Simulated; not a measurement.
Born–Oppenheimer molecular dynamics of FH3Si + H3N (9 atoms, charge 0, multiplicity 1). It starts from a relaxed structure.

Computed with RKS PBE-D4/STO-3G.

```yaml
ensemble: NVT, Nosé–Hoover chain
time_step: 0.25 fs
steps_asked: 600
set_temperature: 700 K
thermostat: time constant 1 fs, chain length 1
seed: 71251
```

Frames 2.5 fs apart, positions in Å, forces in eV/Å.

Velocities at 90.0 fs (Å/ps):

```
N -3.00 -6.57 -2.40
H -16.07 -12.73 0.72
H 27.54 12.65 -32.88
H -1.72 29.83 -0.43
Si 0.01 2.11 4.72
F 3.29 2.18 -3.26
H 18.97 -12.65 31.54
H -46.15 -0.78 -15.74
H -3.12 -24.70 -19.88
```

```xyz
9
Properties=species:S:1:pos:R:3:forces:R:3 time_fs=90.0 energy_less_start_eV=0.927 T=593
N 0.135 -0.226 -2.319 -0.83 1.85 3.43
H 0.601 -0.085 -1.317 -1.33 -0.72 -0.80
H 0.648 -1.082 -2.619 1.36 0.04 -1.39
H 0.494 0.714 -2.699 0.65 -1.20 -1.32
Si -0.194 0.135 1.823 1.80 0.08 1.17
F -0.393 -0.418 0.301 -0.04 -0.37 -0.83
H -0.045 1.582 1.821 0.45 0.18 -0.17
H 1.044 -0.552 2.455 -1.43 0.77 -0.58
H -1.380 -0.004 2.609 -0.63 -0.63 0.49
9
Properties=species:S:1:pos:R:3:forces:R:3 time_fs=92.5 energy_less_start_eV=0.591 T=641
N 0.126 -0.238 -2.320 0.16 1.21 -0.42
H 0.531 -0.135 -1.331 -0.33 -0.44 0.43
H 0.747 -1.039 -2.729 0.06 1.29 0.01
H 0.500 0.738 -2.724 -0.07 -2.09 -0.04
Si -0.193 0.140 1.835 -0.71 0.28 -0.43
F -0.384 -0.413 0.292 0.10 0.01 -0.43
H 0.014 1.562 1.895 0.31 0.59 -0.15
H 0.907 -0.541 2.409 0.90 -0.52 0.65
H -1.406 -0.081 2.574 -0.43 -0.32 0.38
9
Properties=species:S:1:pos:R:3:forces:R:3 time_fs=95.0 energy_less_start_eV=0.499 T=805
N 0.120 -0.243 -2.322 0.36 -0.92 -1.96
H 0.460 -0.197 -1.319 0.16 -0.09 0.77
H 0.824 -0.944 -2.811 -0.77 0.70 1.01
H 0.503 0.659 -2.748 0.04 0.28 0.24
Si -0.193 0.145 1.844 -2.08 0.58 -0.74
F -0.378 -0.409 0.283 0.20 0.26 -0.12
H 0.074 1.574 1.942 0.04 0.11 -0.17
H 0.852 -0.561 2.409 1.71 -1.05 1.05
H -1.446 -0.155 2.566 0.33 0.12 -0.08
9
Properties=species:S:1:pos:R:3:forces:R:3 time_fs=97.5 energy_less_start_eV=0.700 T=489
N 0.115 -0.253 -2.332 -0.34 -1.86 -0.38
H 0.386 -0.271 -1.268 0.02 0.35 -0.74
H 0.872 -0.803 -2.848 -0.04 -1.65 0.88
H 0.511 0.589 -2.762 0.12 3.17 0.39
Si -0.198 0.151 1.852 -0.48 -0.62 0.24
F -0.370 -0.404 0.274 0.29 0.43 0.21
H 0.144 1.594 1.984 -0.30 -0.56 -0.23
H 0.880 -0.638 2.465 -0.04 0.19 -0.03
H -1.472 -0.232 2.554 0.76 0.54 -0.35
9
Properties=species:S:1:pos:R:3:forces:R:3 time_fs=100.0 energy_less_start_eV=0.842 T=967
N 0.107 -0.272 -2.347 0.40 1.68 -1.31
H 0.300 -0.336 -1.252 0.20 0.66 -0.96
H 0.926 -0.739 -2.828 0.50 -1.79 0.54
H 0.518 0.697 -2.738 -1.30 -0.47 1.91
Si -0.204 0.157 1.863 1.57 -1.99 0.40
F -0.359 -0.397 0.263 0.30 0.56 0.64
H 0.207 1.582 2.018 -0.51 -0.55 -0.23
H 0.916 -0.720 2.534 -1.37 1.26 -0.92
H -1.454 -0.287 2.516 0.20 0.64 -0.06
9
Properties=species:S:1:pos:R:3:forces:R:3 time_fs=102.5 energy_less_start_eV=0.764 T=648
N 0.101 -0.286 -2.367 1.28 2.23 -1.78
H 0.225 -0.368 -1.281 0.21 0.51 -0.16
H 0.997 -0.759 -2.777 -0.49 -0.22 0.74
H 0.468 0.789 -2.630 -1.13 -2.41 1.35
Si -0.208 0.159 1.873 2.31 -2.57 -0.41
F -0.348 -0.387 0.254 0.30 0.66 1.00
H 0.245 1.545 2.041 -0.49 0.00 -0.16
H 0.888 -0.741 2.558 -1.33 1.30 -0.98
H -1.428 -0.310 2.477 -0.66 0.51 0.40
9
Properties=species:S:1:pos:R:3:forces:R:3 time_fs=105.0 energy_less_start_eV=0.455 T=562
N 0.101 -0.290 -2.391 0.63 -0.35 -0.29
H 0.169 -0.370 -1.317 -0.25 -0.22 0.46
H 1.035 -0.792 -2.693 -0.80 0.88 0.35
H 0.364 0.752 -2.462 0.33 -0.23 -0.39
Si -0.208 0.155 1.882 0.71 -1.98 -1.61
F -0.337 -0.377 0.250 0.28 0.70 1.17
H 0.251 1.512 2.051 -0.32 0.60 -0.07
H 0.795 -0.691 2.528 0.16 0.09 -0.07
H -1.438 -0.300 2.463 -0.74 0.51 0.44
9
Properties=species:S:1:pos:R:3:forces:R:3 time_fs=107.5 energy_less_start_eV=0.617 T=857
N 0.102 -0.295 -2.412 -1.38 -1.53 1.57
H 0.106 -0.387 -1.323 -0.62 -0.74 -0.01
H 1.027 -0.771 -2.606 0.80 0.49 -0.35
H 0.300 0.716 -2.346 1.15 1.87 -1.08
Si -0.206 0.149 1.886 -1.68 -0.40 -2.25
F -0.327 -0.366 0.249 0.22 0.61 1.17
H 0.236 1.519 2.055 -0.29 0.39 -0.11
H 0.733 -0.649 2.502 1.75 -1.31 1.00
H -1.488 -0.260 2.477 0.06 0.61 0.05
9
Properties=species:S:1:pos:R:3:forces:R:3 time_fs=110.0 energy_less_start_eV=0.555 T=497
N 0.099 -0.307 -2.435 -2.04 1.03 2.50
H -0.019 -0.452 -1.332 -0.46 -0.63 -0.85
H 1.059 -0.707 -2.496 1.80 0.04 -0.35
H 0.272 0.752 -2.244 0.69 -0.32 -1.17
Si -0.206 0.138 1.886 -2.27 0.50 -1.39
F -0.312 -0.349 0.253 0.12 0.41 1.03
H 0.196 1.552 2.054 -0.26 -0.35 -0.21
H 0.740 -0.659 2.519 1.39 -1.11 0.87
H -1.558 -0.165 2.501 1.02 0.45 -0.41
9
Properties=species:S:1:pos:R:3:forces:R:3 time_fs=112.5 energy_less_start_eV=0.358 T=840
N 0.091 -0.312 -2.441 1.27 0.73 1.23
H -0.124 -0.527 -1.379 0.01 -0.15 -0.38
H 1.153 -0.658 -2.441 -1.23 0.49 -0.03
H 0.289 0.762 -2.238 -0.02 -0.95 -0.67
Si -0.210 0.131 1.884 -0.15 -0.44 -0.14
F -0.302 -0.337 0.259 0.07 0.25 0.78
H 0.156 1.556 2.041 -0.06 -0.40 -0.21
H 0.810 -0.717 2.571 -0.50 0.41 -0.33
H -1.554 -0.080 2.496 0.62 0.06 -0.24
9
Properties=species:S:1:pos:R:3:forces:R:3 time_fs=115.0 energy_less_start_eV=0.577 T=545
N 0.087 -0.315 -2.442 2.65 -0.34 -0.38
H -0.239 -0.617 -1.452 0.42 0.44 0.30
H 1.197 -0.583 -2.384 -2.27 -0.22 0.01
H 0.306 0.726 -2.270 -0.74 0.25 0.23
Si -0.215 0.123 1.881 1.74 -0.96 0.26
F -0.291 -0.322 0.267 0.00 0.04 0.37
H 0.110 1.540 2.015 0.30 0.02 -0.15
H 0.862 -0.761 2.611 -1.50 1.18 -0.94
H -1.516 0.016 2.478 -0.58 -0.40 0.30
9
Properties=species:S:1:pos:R:3:forces:R:3 time_fs=117.5 energy_less_start_eV=0.725 T=814
N 0.093 -0.320 -2.445 -0.59 -0.81 -0.88
H -0.354 -0.700 -1.529 0.74 1.06 0.01
H 1.109 -0.506 -2.312 1.26 -1.73 0.29
H 0.276 0.697 -2.297 -1.35 1.60 0.72
Si -0.218 0.111 1.877 1.45 -0.30 0.26
F -0.277 -0.304 0.279 -0.09 -0.30 -0.30
H 0.073 1.519 1.972 0.65 0.46 -0.04
H 0.827 -0.738 2.599 -1.03 0.74 -0.55
H -1.504 0.109 2.475 -1.05 -0.70 0.50
```

Of the whole run (150 fs, mean temperature of the second half 700 K): The conserved energy stayed within 0.24 meV per atom of its start (net change 0.14 meV per atom), so the integration is sound. A run of 0.15 ps of so small a system gives no equilibrium averages. Limits of this set-up: minimal basis.

Time of the run: 10 min on 1 CPU thread of a shared host.
